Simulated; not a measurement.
Input file for the program: R-PBE/def2-TZVPPD on CH4O (SMILES CO) with ghost functions, monomers drawn apart or pushed together. Files ending in .json are basis or fitting sets from the Basis Set Exchange.

Input:
```yaml
crystal:
  periodic: [false, false, false]
  atoms:
    - {symbol: C, position_ang: [0.73665814, 0.27660955, 0.26199625]}
    - {symbol: O, position_ang: [0.50165710, -0.91355932, 0.98111675]}
    - {symbol: H, position_ang: [-0.19378940, 0.76657654, -0.05503265]}
    - {symbol: H, position_ang: [1.30308861, 0.02065086, -0.63455461]}
    - {symbol: H, position_ang: [1.32656423, 1.00478854, 0.83584063]}
    - {symbol: H, position_ang: [0.00761938, -0.68724467, 1.79612594]}
basis:
  gaussian:
    orbitals: def2-TZVPPD.json
    ghost_atoms:
      - {symbol: C, position_ang: [0.39442006, 0.10561291, 5.02848153]}
      - {symbol: N, position_ang: [-0.81801538, -0.17251138, 4.25023904]}
      - {symbol: H, position_ang: [0.90079537, 0.97118125, 4.60094661]}
      - {symbol: H, position_ang: [1.07275532, -0.74300831, 4.94317372]}
      - {symbol: H, position_ang: [0.21308577, 0.30197516, 6.09104063]}
      - {symbol: H, position_ang: [-1.45943062, 0.61093867, 4.28255969]}
      - {symbol: H, position_ang: [-1.31098779, -0.97588904, 4.62221113]}
hamiltonian:
  xc: {name: PBE}
scf: {lower_state_search: off}
```

**Question.** What total energy does the run end on?

**Answer.** -115.6342 hartree.

**Question.** How many basis functions does it have, and what does it roughly cost on one machine?

**Answer.** 304 functions; about 6 core-seconds (a rough figure).
